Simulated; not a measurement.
## Molecular dynamics of CH5ClSi

input.yaml

```yaml
crystal:
  periodic: [false, false, false]
  atoms:
    - { symbol: Si, position_ang: [-0.454991, -1.165516, -0.545928] }
    - { symbol: Cl, position_ang: [1.40357, -2.056185, -0.210447] }
    - { symbol: H, position_ang: [-0.382563, 0.194727, -1.169076] }
    - { symbol: C, position_ang: [0.091969, 0.863694, 0.17194] }
    - { symbol: H, position_ang: [-1.242954, -1.266843, 0.699345] }
    - { symbol: H, position_ang: [0.7307, 0.541083, 0.995129] }
    - { symbol: H, position_ang: [-0.810168, 1.357245, 0.533872] }
    - { symbol: H, position_ang: [0.664337, 1.531897, -0.474738] }
basis:
  gaussian: { orbitals: "6-31G*" }
hamiltonian:
  xc: cam_b3lyp
md:
  timestep: 0.5
  n_steps: 200
  ensemble: nve
  temperature: 300.0
  initial_velocities: maxwell_boltzmann
  seed: 4711
```

Launched with:

```bash
$ dft run input.yaml --threads 2 --pin off --max-ram 3072MiB --backend cpu --events-out ev --progress --plain --runs-dir out
```

It starts at the highest image of a converged band. Of that band: Neighbouring images differ by up to 1.6 eV, so the band resolves the path poorly. A vibrational analysis at the climbing image gives one clearly imaginary mode, 1361i cm⁻¹: a first-order saddle point.

Output, in part (one step line in 3, the closing report, with atoms numbered from 0):

```
md step     0: t =     0.00 fs  T =   300.0 K  F+E_penalty+E_count = -21515.67502024 eV  E_kin = 0.232668 eV  conserved = -21515.44235224 eV  (25 SCF iters)
md step     3: t =     1.50 fs  T =   246.8 K  F+E_penalty+E_count = -21515.63310005 eV  E_kin = 0.191425 eV  conserved = -21515.44167555 eV  (30 SCF iters)
md step     6: t =     3.00 fs  T =   178.9 K  F+E_penalty+E_count = -21515.57988017 eV  E_kin = 0.138780 eV  conserved = -21515.44109980 eV  (25 SCF iters)
md step     9: t =     4.50 fs  T =   190.8 K  F+E_penalty+E_count = -21515.58929870 eV  E_kin = 0.147953 eV  conserved = -21515.44134599 eV  (26 SCF iters)
md step    12: t =     6.00 fs  T =   250.2 K  F+E_penalty+E_count = -21515.63570944 eV  E_kin = 0.194030 eV  conserved = -21515.44167898 eV  (29 SCF iters)
md step    15: t =     7.50 fs  T =   316.0 K  F+E_penalty+E_count = -21515.68633141 eV  E_kin = 0.245089 eV  conserved = -21515.44124210 eV  (30 SCF iters)
md step    18: t =     9.00 fs  T =   451.3 K  F+E_penalty+E_count = -21515.79112310 eV  E_kin = 0.349974 eV  conserved = -21515.44114894 eV  (29 SCF iters)
md step    21: t =    10.50 fs  T =   686.3 K  F+E_penalty+E_count = -21515.97334311 eV  E_kin = 0.532248 eV  conserved = -21515.44109465 eV  (28 SCF iters)
md step    24: t =    12.00 fs  T =  1046.6 K  F+E_penalty+E_count = -21516.25241543 eV  E_kin = 0.811704 eV  conserved = -21515.44071157 eV  (29 SCF iters)
md step    27: t =    13.50 fs  T =  1595.7 K  F+E_penalty+E_count = -21516.67884877 eV  E_kin = 1.237562 eV  conserved = -21515.44128644 eV  (29 SCF iters)
md step    30: t =    15.00 fs  T =  2264.7 K  F+E_penalty+E_count = -21517.19923273 eV  E_kin = 1.756408 eV  conserved = -21515.44282520 eV  (29 SCF iters)
md step    33: t =    16.50 fs  T =  2844.2 K  F+E_penalty+E_count = -21517.64998125 eV  E_kin = 2.205832 eV  conserved = -21515.44414946 eV  (28 SCF iters)
md step    36: t =    18.00 fs  T =  3174.9 K  F+E_penalty+E_count = -21517.90630809 eV  E_kin = 2.462342 eV  conserved = -21515.44396645 eV  (25 SCF iters)
md step    39: t =    19.50 fs  T =  3305.8 K  F+E_penalty+E_count = -21518.00757540 eV  E_kin = 2.563848 eV  conserved = -21515.44372739 eV  (25 SCF iters)
md step    42: t =    21.00 fs  T =  3284.9 K  F+E_penalty+E_count = -21517.99173452 eV  E_kin = 2.547616 eV  conserved = -21515.44411856 eV  (25 SCF iters)
md step    45: t =    22.50 fs  T =  3065.8 K  F+E_penalty+E_count = -21517.82151326 eV  E_kin = 2.377709 eV  conserved = -21515.44380393 eV  (25 SCF iters)
md step    48: t =    24.00 fs  T =  2688.2 K  F+E_penalty+E_count = -21517.52814353 eV  E_kin = 2.084835 eV  conserved = -21515.44330899 eV  (25 SCF iters)
md step    51: t =    25.50 fs  T =  2237.9 K  F+E_penalty+E_count = -21517.17853118 eV  E_kin = 1.735637 eV  conserved = -21515.44289376 eV  (25 SCF iters)
md step    54: t =    27.00 fs  T =  1801.3 K  F+E_penalty+E_count = -21516.83923584 eV  E_kin = 1.397017 eV  conserved = -21515.44221846 eV  (25 SCF iters)
md step    57: t =    28.50 fs  T =  1508.3 K  F+E_penalty+E_count = -21516.61122730 eV  E_kin = 1.169776 eV  conserved = -21515.44145109 eV  (27 SCF iters)
md step    60: t =    30.00 fs  T =  1488.3 K  F+E_penalty+E_count = -21516.59622471 eV  E_kin = 1.154231 eV  conserved = -21515.44199329 eV  (27 SCF iters)
md step    63: t =    31.50 fs  T =  1674.9 K  F+E_penalty+E_count = -21516.74210797 eV  E_kin = 1.299018 eV  conserved = -21515.44309019 eV  (26 SCF iters)
md step    66: t =    33.00 fs  T =  1942.1 K  F+E_penalty+E_count = -21516.94851728 eV  E_kin = 1.506196 eV  conserved = -21515.44232090 eV  (25 SCF iters)
md step    69: t =    34.50 fs  T =  2347.2 K  F+E_penalty+E_count = -21517.26390503 eV  E_kin = 1.820400 eV  conserved = -21515.44350472 eV  (25 SCF iters)
md step    72: t =    36.00 fs  T =  2709.2 K  F+E_penalty+E_count = -21517.54608501 eV  E_kin = 2.101138 eV  conserved = -21515.44494742 eV  (25 SCF iters)
md step    75: t =    37.50 fs  T =  2798.6 K  F+E_penalty+E_count = -21517.61502488 eV  E_kin = 2.170489 eV  conserved = -21515.44453581 eV  (25 SCF iters)
md step    78: t =    39.00 fs  T =  2657.2 K  F+E_penalty+E_count = -21517.50425295 eV  E_kin = 2.060822 eV  conserved = -21515.44343047 eV  (25 SCF iters)
md step    81: t =    40.50 fs  T =  2456.7 K  F+E_penalty+E_count = -21517.34803888 eV  E_kin = 1.905310 eV  conserved = -21515.44272897 eV  (25 SCF iters)
md step    84: t =    42.00 fs  T =  2299.9 K  F+E_penalty+E_count = -21517.22663484 eV  E_kin = 1.783700 eV  conserved = -21515.44293529 eV  (25 SCF iters)
md step    87: t =    43.50 fs  T =  2175.5 K  F+E_penalty+E_count = -21517.12959886 eV  E_kin = 1.687245 eV  conserved = -21515.44235418 eV  (25 SCF iters)
md step    90: t =    45.00 fs  T =  2165.4 K  F+E_penalty+E_count = -21517.12133443 eV  E_kin = 1.679406 eV  conserved = -21515.44192860 eV  (25 SCF iters)
md step    93: t =    46.50 fs  T =  2321.5 K  F+E_penalty+E_count = -21517.24346795 eV  E_kin = 1.800456 eV  conserved = -21515.44301185 eV  (27 SCF iters)
md step    96: t =    48.00 fs  T =  2458.0 K  F+E_penalty+E_count = -21517.35104069 eV  E_kin = 1.906334 eV  conserved = -21515.44470651 eV  (25 SCF iters)
md step    99: t =    49.50 fs  T =  2328.9 K  F+E_penalty+E_count = -21517.24954362 eV  E_kin = 1.806169 eV  conserved = -21515.44337451 eV  (25 SCF iters)
md step   102: t =    51.00 fs  T =  2151.0 K  F+E_penalty+E_count = -21517.10860878 eV  E_kin = 1.668262 eV  conserved = -21515.44034637 eV  (26 SCF iters)
md step   105: t =    52.50 fs  T =  2320.5 K  F+E_penalty+E_count = -21517.24219977 eV  E_kin = 1.799682 eV  conserved = -21515.44251816 eV  (27 SCF iters)
md step   108: t =    54.00 fs  T =  2564.4 K  F+E_penalty+E_count = -21517.43314636 eV  E_kin = 1.988876 eV  conserved = -21515.44427082 eV  (29 SCF iters)
md step   111: t =    55.50 fs  T =  2594.7 K  F+E_penalty+E_count = -21517.45585401 eV  E_kin = 2.012364 eV  conserved = -21515.44348958 eV  (27 SCF iters)
md step   114: t =    57.00 fs  T =  2504.1 K  F+E_penalty+E_count = -21517.38495364 eV  E_kin = 1.942102 eV  conserved = -21515.44285188 eV  (28 SCF iters)
md step   117: t =    58.50 fs  T =  2405.2 K  F+E_penalty+E_count = -21517.30825205 eV  E_kin = 1.865379 eV  conserved = -21515.44287334 eV  (26 SCF iters)
md step   120: t =    60.00 fs  T =  2302.0 K  F+E_penalty+E_count = -21517.22828243 eV  E_kin = 1.785345 eV  conserved = -21515.44293747 eV  (27 SCF iters)
md step   123: t =    61.50 fs  T =  2189.0 K  F+E_penalty+E_count = -21517.14009058 eV  E_kin = 1.697708 eV  conserved = -21515.44238215 eV  (27 SCF iters)
md step   126: t =    63.00 fs  T =  2134.0 K  F+E_penalty+E_count = -21517.09757697 eV  E_kin = 1.655016 eV  conserved = -21515.44256118 eV  (27 SCF iters)
md step   129: t =    64.50 fs  T =  2103.5 K  F+E_penalty+E_count = -21517.07470209 eV  E_kin = 1.631417 eV  conserved = -21515.44328490 eV  (27 SCF iters)
md step   132: t =    66.00 fs  T =  2014.0 K  F+E_penalty+E_count = -21517.00418646 eV  E_kin = 1.561990 eV  conserved = -21515.44219674 eV  (27 SCF iters)
md step   135: t =    67.50 fs  T =  2020.4 K  F+E_penalty+E_count = -21517.00813986 eV  E_kin = 1.566911 eV  conserved = -21515.44122891 eV  (27 SCF iters)
md step   138: t =    69.00 fs  T =  2249.4 K  F+E_penalty+E_count = -21517.18718107 eV  E_kin = 1.744572 eV  conserved = -21515.44260954 eV  (26 SCF iters)
md step   141: t =    70.50 fs  T =  2519.4 K  F+E_penalty+E_count = -21517.39759091 eV  E_kin = 1.953916 eV  conserved = -21515.44367484 eV  (25 SCF iters)
md step   144: t =    72.00 fs  T =  2667.0 K  F+E_penalty+E_count = -21517.51167456 eV  E_kin = 2.068394 eV  conserved = -21515.44328059 eV  (25 SCF iters)
md step   147: t =    73.50 fs  T =  2741.4 K  F+E_penalty+E_count = -21517.56869086 eV  E_kin = 2.126147 eV  conserved = -21515.44254422 eV  (25 SCF iters)
md step   150: t =    75.00 fs  T =  2856.3 K  F+E_penalty+E_count = -21517.65779970 eV  E_kin = 2.215251 eV  conserved = -21515.44254918 eV  (25 SCF iters)
md step   153: t =    76.50 fs  T =  3017.7 K  F+E_penalty+E_count = -21517.78390760 eV  E_kin = 2.340426 eV  conserved = -21515.44348173 eV  (25 SCF iters)
md step   156: t =    78.00 fs  T =  3086.8 K  F+E_penalty+E_count = -21517.83866405 eV  E_kin = 2.394032 eV  conserved = -21515.44463183 eV  (25 SCF iters)
md step   159: t =    79.50 fs  T =  2889.7 K  F+E_penalty+E_count = -21517.68639283 eV  E_kin = 2.241126 eV  conserved = -21515.44526723 eV  (25 SCF iters)
md step   162: t =    81.00 fs  T =  2359.6 K  F+E_penalty+E_count = -21517.27418723 eV  E_kin = 1.830019 eV  conserved = -21515.44416803 eV  (25 SCF iters)
md step   165: t =    82.50 fs  T =  1749.2 K  F+E_penalty+E_count = -21516.79742526 eV  E_kin = 1.356632 eV  conserved = -21515.44079360 eV  (27 SCF iters)
md step   168: t =    84.00 fs  T =  1568.7 K  F+E_penalty+E_count = -21516.65782566 eV  E_kin = 1.216605 eV  conserved = -21515.44122097 eV  (27 SCF iters)
md step   171: t =    85.50 fs  T =  1765.6 K  F+E_penalty+E_count = -21516.81326817 eV  E_kin = 1.369359 eV  conserved = -21515.44390915 eV  (27 SCF iters)
md step   174: t =    87.00 fs  T =  1915.3 K  F+E_penalty+E_count = -21516.92937188 eV  E_kin = 1.485399 eV  conserved = -21515.44397295 eV  (28 SCF iters)
md step   177: t =    88.50 fs  T =  1950.2 K  F+E_penalty+E_count = -21516.95558019 eV  E_kin = 1.512536 eV  conserved = -21515.44304440 eV  (28 SCF iters)
md step   180: t =    90.00 fs  T =  2031.8 K  F+E_penalty+E_count = -21517.01795882 eV  E_kin = 1.575791 eV  conserved = -21515.44216743 eV  (28 SCF iters)
md step   183: t =    91.50 fs  T =  2311.4 K  F+E_penalty+E_count = -21517.23524875 eV  E_kin = 1.792657 eV  conserved = -21515.44259127 eV  (28 SCF iters)
md step   186: t =    93.00 fs  T =  2722.2 K  F+E_penalty+E_count = -21517.55544422 eV  E_kin = 2.111234 eV  conserved = -21515.44420986 eV  (27 SCF iters)
md step   189: t =    94.50 fs  T =  2995.0 K  F+E_penalty+E_count = -21517.76827578 eV  E_kin = 2.322794 eV  conserved = -21515.44548150 eV  (27 SCF iters)
md step   192: t =    96.00 fs  T =  2905.0 K  F+E_penalty+E_count = -21517.69859250 eV  E_kin = 2.253014 eV  conserved = -21515.44557812 eV  (25 SCF iters)
md step   195: t =    97.50 fs  T =  2466.4 K  F+E_penalty+E_count = -21517.35615341 eV  E_kin = 1.912841 eV  conserved = -21515.44331258 eV  (25 SCF iters)
md step   198: t =    99.00 fs  T =  2070.8 K  F+E_penalty+E_count = -21517.04687968 eV  E_kin = 1.606005 eV  conserved = -21515.44087473 eV  (25 SCF iters)
md step   200: t =   100.00 fs  T =  2038.8 K  F+E_penalty+E_count = -21517.02260623 eV  E_kin = 1.581219 eV  conserved = -21515.44138712 eV  (26 SCF iters)
Total energy: -21517.02271092 eV, -790.7359998645 hartree
Atom 0 at    -0.283687    -0.949295    -0.400931 Å, force    -0.766896    -1.112347     4.150363 eV/Å
Atom 1 at     1.374904    -2.185626    -0.295119 Å, force     0.037130     0.009133     0.251502 eV/Å
Atom 2 at    -0.858184    -1.338510    -1.585660 Å, force    -0.105136     0.675714    -3.211769 eV/Å
Atom 3 at    -0.068072     0.871303     0.205035 Å, force     0.568310    -0.648907    -1.494830 eV/Å
Atom 4 at    -1.698309    -1.653099     0.136057 Å, force     1.995341     1.048790     0.634241 eV/Å
Atom 5 at    -0.445815     1.324460     1.108480 Å, force    -1.243379    -0.928209     0.441470 eV/Å
Atom 6 at    -0.747090     0.944878    -0.675324 Å, force    -0.070931     2.250790     0.397596 eV/Å
Atom 7 at     0.851008     1.517607     0.144512 Å, force    -0.414440    -1.294964    -1.168573 eV/Å
Dipole moment:    -0.167779     0.551615    -0.047303 e Å
```

The run went to its last step. The conserved energy stayed within 0.43 meV per atom of its start (net change 0.12 meV per atom), so the integration is sound. The kinetic energy rose, since the run started high on the potential surface and went downhill. A run of 0.1 ps of so small a system gives no equilibrium averages. The orbitals stay closed-shell, which can raise the energy where a bond breaks towards radicals; this wasn't checked here.

Between its relaxed ends the band would form Si1–H3, Si1–C4 and break H3–C4. These pairs go: Si1–H3 1.50 → 1.37 Å, Si1–C4 2.22 → 1.93 Å, H3–C4 1.57 → 2.95 Å. In the last frame they stand as after the step (other bonds may differ from the relaxed reactants and products). It ends as one piece, CH5ClSi. Pairs count as bonded within 1.25 times the sum of covalent radii (0.12 Å more for H–H).

Last frame:

```xyz
8
Properties=species:S:1:pos:R:3
Si -0.284 -0.949 -0.401
Cl 1.375 -2.186 -0.295
H -0.858 -1.339 -1.586
C -0.068 0.871 0.205
H -1.698 -1.653 0.136
H -0.446 1.325 1.109
H -0.747 0.945 -0.675
H 0.851 1.518 0.144
```

The run took 3.3 min on 2 threads of Intel(R) Xeon(R) 6975P-C (Granite Rapids), with other jobs on the host, peak memory 0.15 GiB.
